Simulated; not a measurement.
Basis-set extrapolation for C3H4O2, SMILES `O=C/C=C\O` (PBE0-D4/def2-TZVP geometry, frozen core, the Gaussian-basis code of the program). Multiplicity 1, RHF reference.

|  | def2-TZVPP | def2-QZVPP |
| --- | --- | --- |
| HF | -265.743614 | -265.755491 |
| MP2 correlation | -0.946496 | -1.015248 |
| CCSD(T) correlation | -1.006273 | not run |

Energies in hartree. Use E(X) = E(∞) + A·exp(−7.88·√X) for Hartree–Fock and E(X) = E(∞) + B·X^(−2.97) for correlation, with X = 3 and 4, and add CCSD(T) minus MP2 of the smaller set to the MP2 limit.

Task: What is the CCSD(T) energy at the basis-set limit?

Result: HF limit: -265.755491 + (-0.011877) × 0.13774 = -265.75713. MP2 limit: -1.015248 + (-0.068752) × 0.74074 = -1.06618. Higher-order term: -1.006273 − (-0.946496) = -0.05978. Total: -266.88309 hartree, 3.62 eV below CCSD(T)/def2-TZVPP.

Wall times of runs on this molecule (9 atoms): PBE0-D4/def2-TZVPP single point, 2.3 s; PBE0-D4/def2-TZVP vibrational analysis, 84 s. They ran on 2 threads (processor not recorded). The program was a development build.
